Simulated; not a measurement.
Job for the program: R-B3LYP/def2-TZVPPD on C4H4 (a complex), monomers drawn apart or pushed together. Files ending in .json are basis or fitting sets from the Basis Set Exchange.

Input:
```yaml
crystal:
  periodic: [false, false, false]
  atoms:
    - {symbol: C, position_ang: [0.73750248, -0.13074485, -0.66725467]}
    - {symbol: C, position_ang: [-0.43466452, 0.09780457, -0.75002764]}
    - {symbol: H, position_ang: [1.77855594, -0.33368749, -0.59542961]}
    - {symbol: H, position_ang: [-1.47549234, 0.30065028, -0.82532973]}
    - {symbol: C, position_ang: [-0.09028167, 0.00907680, 2.74060593]}
    - {symbol: C, position_ang: [-0.17526171, 0.01762293, 3.93506348]}
    - {symbol: H, position_ang: [-0.01491039, 0.00134984, 1.67809115]}
    - {symbol: H, position_ang: [-0.25059957, 0.02489814, 4.99493399]}
basis:
  gaussian:
    orbitals: def2-TZVPPD.json
hamiltonian:
  xc: {name: B3LYP}
scf: {lower_state_search: off}
```

Program output:

```
WARN dft: RAYON_NUM_THREADS=1 ignored (pool sized by the plan → 1); use --threads N
Functional definition: B3LYP
these checks for a lower state are left out or cut short: stability, starts, cluster_reference, orbital_swaps, neighbouring_geometries, increment
integrals: 0.08 GiB planned
932 factors; their error is unknown
mean field: 0.92 GiB planned
mean field evaluation 1: about -4201.3201 eV, gradient 6.2e1 eV
mean field evaluation 2: about -4199.6247 eV, gradient 6.5e1 eV
mean field evaluation 4: about -4210.4448 eV, gradient 3.1e0 eV
mean field evaluation 8: about -4210.4603 eV, gradient 6.7e-2 eV
mean field evaluation 16: about -4210.4603 eV, gradient 4.6e-7 eV
mean field -4210.46029889 eV, -154.7315620319 hartree, gradient 6.7e-6 eV, S^2 0.000000; 0 other end points of the search recorded, 0 dependent functions left out
reference -4210.46056934 eV, -154.7315719705 hartree; 14, 14 occupied and 202, 202 virtual orbitals, 932 factors
Total energy: -4210.46056934 eV, -154.7315719705 hartree
Checks for a lower state left out: stability, starts, cluster_reference, orbital_swaps, neighbouring_geometries, increment
```

The calculation finished and met its thresholds.

Cost: about 1.6 core-seconds (a rough figure).
